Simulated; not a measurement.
Reactions of C2H2ClF (`FC=CCl`).

Isolated molecules relaxed with PBE0-D4/def2-TZVP; ΔE leaves out vibrations. CBS: MP2 limit from def2 TZ/QZ plus the TZ coupled-cluster correction, frozen cores. This one scheme is used for every species, atoms too. Double bonds are as drawn, so ΔE can hold a change between cis and trans. No spin–orbit coupling; open shells (•) take unrestricted orbitals. Spin–orbit coupling would lower the free atoms: a little for C, Cl, F. One conformer a species, not always the lowest.

```csv
reaction,CCSD/CBS(def2) (kJ/mol),CCSD(T)/CBS(def2) (kJ/mol)
`F/C=C/Cl` → 2 C• + Cl• + F• + 2 H•,2241,2291
`F/C=C/Cl` + H₂O → `O/C=C\Cl` + H–F,-34,-36
`F/C=C/Cl` + H₂ → `C=CF` + HCl,-100,-94
`F/C=C/Cl` → `C=C(F)Cl`,-11,-12
`F/C=C/Cl` + H₂ → `C=CCl` + H–F,-118,-115
`F/C=C/Cl` + H₂S → `F/C=C\S` + HCl,-30,-31
```

Largest T1 diagnostic: 0.013, for `F/C=C\S`.

Wall times of runs on species here: PBE0-D4/def2-TZVP vibrational analysis (11 runs), 0.15 to 75 s each. They ran on 2 to 4 threads of various Arm Neoverse and Intel Xeon processors (where recorded). Some shared hosts; development build.
